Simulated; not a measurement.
Born–Oppenheimer molecular dynamics of CS2 + H2 (5 atoms, charge 0, multiplicity 1). It starts from a relaxed structure.

The calculation used RKS PBE/def2-SVP.

```
ensemble                      : NVE (velocity Verlet)
time step                     : 0.5 fs
steps asked                   : 500
starting velocities drawn for : 500 K
masses                        : H 2.014 u
seed                          : 480441
```

Frames 10 fs apart, positions in Å.

Velocities at 110.0 fs (Å/ps):

```
H 0.18 0.03 10.96
H -11.32 17.88 0.59
S 1.37 -1.62 -3.02
C -1.72 0.58 -2.04
S -0.02 0.28 3.06
```

```xyz
5
Properties=species:S:1:pos:R:3 time_fs=110.0 energy_less_start_eV=0.092 T=263
H -0.570 1.162 -1.671
H -0.888 1.604 -2.201
S -0.651 0.899 2.449
C 0.155 -0.262 1.756
S 0.760 -1.369 0.801
5
Properties=species:S:1:pos:R:3 time_fs=120.0 energy_less_start_eV=0.076 T=304
H -0.621 1.234 -1.646
H -0.948 1.709 -2.109
S -0.636 0.887 2.426
C 0.123 -0.259 1.704
S 0.764 -1.368 0.836
5
Properties=species:S:1:pos:R:3 time_fs=130.0 energy_less_start_eV=0.052 T=367
H -0.670 1.304 -1.616
H -1.007 1.812 -2.017
S -0.631 0.894 2.424
C 0.065 -0.243 1.628
S 0.787 -1.392 0.859
5
Properties=species:S:1:pos:R:3 time_fs=140.0 energy_less_start_eV=0.092 T=265
H -0.717 1.368 -1.583
H -1.067 1.916 -1.926
S -0.636 0.917 2.431
C 0.018 -0.238 1.555
S 0.817 -1.428 0.871
5
Properties=species:S:1:pos:R:3 time_fs=150.0 energy_less_start_eV=0.119 T=194
H -0.762 1.429 -1.548
H -1.126 2.022 -1.834
S -0.638 0.925 2.418
C 0.004 -0.238 1.530
S 0.830 -1.446 0.885
5
Properties=species:S:1:pos:R:3 time_fs=160.0 energy_less_start_eV=0.040 T=396
H -0.806 1.488 -1.513
H -1.185 2.126 -1.740
S -0.633 0.911 2.378
C 0.037 -0.251 1.567
S 0.819 -1.438 0.903
5
Properties=species:S:1:pos:R:3 time_fs=170.0 energy_less_start_eV=0.065 T=334
H -0.853 1.549 -1.480
H -1.240 2.226 -1.642
S -0.635 0.902 2.334
C 0.095 -0.268 1.637
S 0.805 -1.432 0.913
5
Properties=species:S:1:pos:R:3 time_fs=180.0 energy_less_start_eV=0.083 T=287
H -0.902 1.615 -1.446
H -1.291 2.319 -1.542
S -0.653 0.919 2.308
C 0.147 -0.282 1.704
S 0.810 -1.454 0.906
5
Properties=species:S:1:pos:R:3 time_fs=190.0 energy_less_start_eV=0.141 T=137
H -0.956 1.688 -1.411
H -1.337 2.402 -1.440
S -0.670 0.944 2.293
C 0.171 -0.291 1.730
S 0.825 -1.485 0.902
5
Properties=species:S:1:pos:R:3 time_fs=200.0 energy_less_start_eV=0.080 T=294
H -1.013 1.768 -1.371
H -1.378 2.478 -1.341
S -0.665 0.944 2.279
C 0.146 -0.286 1.693
S 0.836 -1.497 0.922
5
Properties=species:S:1:pos:R:3 time_fs=210.0 energy_less_start_eV=0.023 T=442
H -1.073 1.854 -1.326
H -1.417 2.546 -1.245
S -0.645 0.927 2.263
C 0.096 -0.284 1.607
S 0.840 -1.490 0.961
5
Properties=species:S:1:pos:R:3 time_fs=220.0 energy_less_start_eV=0.079 T=297
H -1.133 1.941 -1.277
H -1.454 2.612 -1.154
S -0.630 0.918 2.252
C 0.042 -0.275 1.525
S 0.851 -1.495 0.994
```

Of the whole run (250 fs, mean temperature of the second half 290 K): The conserved energy stayed within 0.13 meV per atom of its start (net change 0.071 meV per atom), so the integration is sound. The temperature averaged 0.58 of the 500 K drawn at the start: a run that starts near a minimum puts about half its kinetic energy into the potential. A run of 0.25 ps of so small a system gives no equilibrium averages.

Time of the run: 8 min on 1 thread of Arm Neoverse V1, with other jobs on the host, peak memory 0.1 GiB.
